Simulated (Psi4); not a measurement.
# FNO-CCSD(T)/6-31G (density fitting, density fitting for correlation, occ tolerance 1e-06) run of CH3O− (SMILES C[O-])

What is the energy difference between two shapes of CH3O− at FNO-CCSD(T)/6-31G (density fitting, density fitting for correlation, occ tolerance 1e-06)? 

Program for the calculation: Psi4 1.11.

6 further runs of the same task are left out: 5 that didn't finish, 1 set aside as unsound or not needed.

### Step 1. The molecule

CH3O−: 5 atoms, total charge -1, spin state singlet. As SMILES, `C[O-]`. The shape is that of a PBE0-D4/def2-TZVPD optimisation.

Bond lengths: C1–O2 1.328 Å, C1–H3 1.137 Å, C1–H4 1.137 Å, C1–H5 1.137 Å. Angles: O2–C1–H3 115.8°, O2–C1–H4 115.8°, O2–C1–H5 115.8°, H3–C1–H4 102.5°, H3–C1–H5 102.5°, H4–C1–H5 102.5°.

### Step 2. The energy at FNO-CCSD(T)/6-31G (density fitting, density fitting for correlation, occ tolerance 1e-06)

Contents of ch3o.json:

```json
{
 "schema_name": "qcschema_input",
 "schema_version": 1,
 "molecule": {
  "schema_name": "qcschema_molecule",
  "schema_version": 2,
  "symbols": ["C", "O", "H", "H", "H"],
  "geometry": [0.04459754, -0.0359048, -0.01096041, 1.96342544, -1.58396844, -0.48169119, -1.91599332, -0.89913169, -0.18519316, -0.0931635, 1.69319461, -1.27972253, 0.00113384, 0.82581032, 1.95737832],
  "molecular_charge": -1,
  "molecular_multiplicity": 1
 },
 "driver": "energy",
 "model": {
  "method": "fno-ccsd(t)",
  "basis": "6-31G"
 },
 "keywords": {
  "scf_type": "df",
  "freeze_core": true,
  "cc_type": "df",
  "occ_tolerance": 1e-06
 }
}
```

Run with:

```sh
$ psi4 --qcschema ch3o.json -n 1 --memory 1600MB
```

stdout:

```text
[...]
  Running in c1 symmetry.
[...]
  Nuclear repulsion =   34.468965183712221
[...]
  Multiplicity = 1
[...]
  Nalpha       = 9
  Nbeta        = 9
[...]
    Number of basis functions: 24
[...]
   @DF-RHF iter   1:  -114.17982898790942   -5.73773e-01   2.37349e-02 DIIS/ADIIS
[...]
   @DF-RHF iter  10:  -114.33738152768093   -2.60059e-12   9.26313e-09 DIIS
[...]
    Orbital Energies [Eh]
    ---------------------
    Doubly Occupied:
       1A    -20.159126     2A    -11.025130     3A     -0.976177
       4A     -0.612351     5A     -0.326283     6A     -0.326266
       7A     -0.238764     8A     -0.068143     9A     -0.068138
[...]
  @DF-RHF Final Energy:  -114.33738152768093
   => Energetics <=
    Nuclear Repulsion Energy =             34.4689651837122213
    One-Electron Energy =                -230.0119374769454907
    Two-Electron Energy =                  81.2055907655523441
    Total Energy =                       -114.3373815276809324
[...]
 Multipole Moments:
 ------------------------------------------------------------------------------------
     Multipole            Electronic (a.u.)      Nuclear  (a.u.)        Total (a.u.)
 ------------------------------------------------------------------------------------
 L = 1.  Multiply by 2.5417464519 to convert [e a0] to [Debye]
 Dipole X            :          1.7740805           -2.4289971           -0.6549167
 Dipole Y            :         -1.4309507            1.9594870            0.5285363
 Dipole Z            :         -0.4351732            0.5958459            0.1606727
 Magnitude           :                                                    0.8567860
[...]
      * MP2 total energy:                  -114.557591920834
[...]
      * CCSD total energy:                 -114.573569685632
[...]
      * CCSD(T) total energy                -114.578465054842
[...]
```

The result, in JSON:

```text
{
 "driver": "energy",
 "model": {
  "method": "fno-ccsd(t)",
  "basis": "6-31G"
 },
 "success": true,
 "return_result": -114.57846505484154,
 "properties": {
  "calcinfo_nbasis": 24,
  "calcinfo_nmo": 24,
  "calcinfo_nalpha": 9,
  "calcinfo_nbeta": 9,
  "calcinfo_natom": 5,
  "nuclear_repulsion_energy": 34.46896518371222,
  "return_energy": -114.57846505484154,
  "scf_one_electron_energy": -230.0119374769455,
  "scf_two_electron_energy": 81.20559076555234,
  "scf_dipole_moment": [-0.6549166847126893, 0.5285362623294843, 0.16067274580077118],
  "scf_total_energy": -114.33738152768093,
  "scf_iterations": 10,
  "mp2_same_spin_correlation_energy": -0.05180257002590464,
  "mp2_opposite_spin_correlation_energy": -0.1684078231271834,
  "mp2_singles_energy": 0.0,
  "mp2_doubles_energy": -0.22021039315308802,
  "mp2_correlation_energy": -0.22021039315308802,
  "mp2_total_energy": -114.55759192083401,
  "ccsd_same_spin_correlation_energy": -0.043464475304797696,
  "ccsd_opposite_spin_correlation_energy": -0.19272368264604708,
  "ccsd_singles_energy": 0.0,
  "ccsd_doubles_energy": -0.23618815795084477,
  "ccsd_correlation_energy": -0.23618815795084477,
  "ccsd_total_energy": -114.57356968563178,
  "ccsd_iterations": 14,
  "ccsd_prt_pr_correlation_energy": -0.2410835271606085,
  "ccsd_prt_pr_total_energy": -114.57846505484154
 }
}
```

It took 1.9 s on 1 thread of AMD EPYC 7B13 (Zen 3), shared host; peak memory 0.19 GiB.

### Step 3. The distorted shape, same level

Contents of calc.in:

```
memory 1600 mb

molecule {
  -1 1
  C      0.038440    -0.039502    -0.028204
  O      1.009743    -0.820169    -0.287928
  H     -0.995840    -0.486388    -0.086002
  H     -0.024064     0.892037    -0.665444
  H      0.033444     0.429098     1.036687
}

set globals {
  basis         6-31G
  scf_type      df
  freeze_core   true
  cc_type       df
  occ_tolerance 1e-06
}

e_tot = energy("fno-ccsd(t)")
```

Run with:

```sh
$ psi4 -i calc.in -o calc.out -n 1
```

calc.out:

```text
[...]
  Running in c1 symmetry.
[...]
  Nuclear repulsion =   35.402005858096246
[...]
  Multiplicity = 1
[...]
  Nalpha       = 9
  Nbeta        = 9
[...]
    Number of basis functions: 24
[...]
   @DF-RHF iter   1:  -114.17291153476346   -4.54294e-01   2.38523e-02 ADIIS/DIIS
[...]
   @DF-RHF iter  10:  -114.33126572467621   -2.48690e-12   9.10071e-09 DIIS
[...]
    Orbital Energies [Eh]
    ---------------------
    Doubly Occupied:
       1A    -20.159833     2A    -11.026384     3A     -1.012039
       4A     -0.604385     5A     -0.340693     6A     -0.327222
       7A     -0.256763     8A     -0.069075     9A     -0.064828
[...]
  @DF-RHF Final Energy:  -114.33126572467621
   => Energetics <=
    Nuclear Repulsion Energy =             35.4020058580962456
    One-Electron Energy =                -231.7440967349088510
    Two-Electron Energy =                  82.0108251521364053
    Total Energy =                       -114.3312657246762143
[...]
 Multipole Moments:
 ------------------------------------------------------------------------------------
     Multipole            Electronic (a.u.)      Nuclear  (a.u.)        Total (a.u.)
 ------------------------------------------------------------------------------------
 L = 1.  Multiply by 2.5417464519 to convert [e a0] to [Debye]
 Dipole X            :          1.7545246           -2.3383999           -0.5838753
 Dipole Y            :         -1.5013147            1.9367307            0.4354160
 Dipole Z            :         -0.5931718            0.6889302            0.0957585
 Magnitude           :                                                    0.7346204
[...]
      * MP2 total energy:                  -114.549743467420
[...]
      * CCSD total energy:                 -114.565339490591
[...]
      * CCSD(T) total energy                -114.570213832109
[...]
```

Wall time 2 s (1 thread of AMD EPYC 7B13 (Zen 3), shared host); peak memory 0.19 GiB.

### Step 4. Summary of results

At FNO-CCSD(T)/6-31G (density fitting, density fitting for correlation, occ tolerance 1e-06), 2 core orbitals frozen:

| quantity | value |
| --- | --- |
| first shape: total energy | -114.57847 Eh |
| first shape: HOMO energy (Hartree–Fock orbitals) | -1.85 eV |
| first shape: LUMO energy (Hartree–Fock orbitals) | 12.55 eV |
| first shape: HOMO–LUMO gap (to an unbound level, set by the basis) | 14.41 eV |
| first shape: correlation energy (2 core orbitals frozen) | -241.1 mEh |
| first shape: (T) correction | -4.90 mEh |
| first shape: T1 diagnostic | 0.016 |
| distorted shape: total energy | -114.57021 Eh |
| distorted shape: HOMO energy (Hartree–Fock orbitals) | -1.76 eV |
| distorted shape: LUMO energy (Hartree–Fock orbitals) | 12.61 eV |
| distorted shape: HOMO–LUMO gap (to an unbound level, set by the basis) | 14.38 eV |
| distorted shape: correlation energy (2 core orbitals frozen) | -238.9 mEh |
| distorted shape: (T) correction | -4.87 mEh |
| distorted shape: T1 diagnostic | 0.015 |
| energy change with the atoms displaced | 0.225 eV |

What this shows: With the atoms displaced the energy rises by 0.22 eV (21.7 kJ/mol). The first shape isn't relaxed at this level, so the change isn't measured from a minimum. The triples (first shape) make up 2.0 % of the correlation energy. The triples (distorted shape) make up 2.0 % of the correlation energy.
